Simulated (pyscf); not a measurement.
Elementary routes open to H₂C=C=NH (SMILES C=C=N) + H₂ (SMILES [H][H]) in the gas phase (singlet surface):
A. H₃C–C≡N (SMILES CC#N) + H₂ (SMILES [H][H]) (H–N, H–H broken; C–H, H–H formed)
B. H₃C–CH=NH (SMILES CC=N) (C–H, H–H broken; C–H, C–H, C–H formed)
C. H₂C=CH–NH₂ (SMILES C=CN) (H–H broken; C–H, H–N formed)

Single points on ωB97X-D3(BJ)/def2-SVP structures (PySCF, gas phase).

Problem. Rank the routes by free-energy barrier at 1200 K, lowest first, for ωB97M-D3(BJ)/def2-TZVP energies (ideal gas, 1 atm, RRHO with modes under 100 cm⁻¹ raised to 100, one conformer, R ln 2 for chiral ones without a mode under 150 cm⁻¹).

Solution. A (308.9 kJ/mol), B (414.4 kJ/mol), C (440.3 kJ/mol)

Route A is the fastest of these, ahead of the next by 105.5 kJ/mol. The most stable products are those of A (ΔG = -92.3 kJ/mol), so kinetics and thermodynamics agree. At 298 K A is still the fastest. Only these routes are compared; each barrier is that of the saddle found, and lower ones may exist. One closed-shell reference is unstable to symmetry breaking; treat the single-reference values with care.
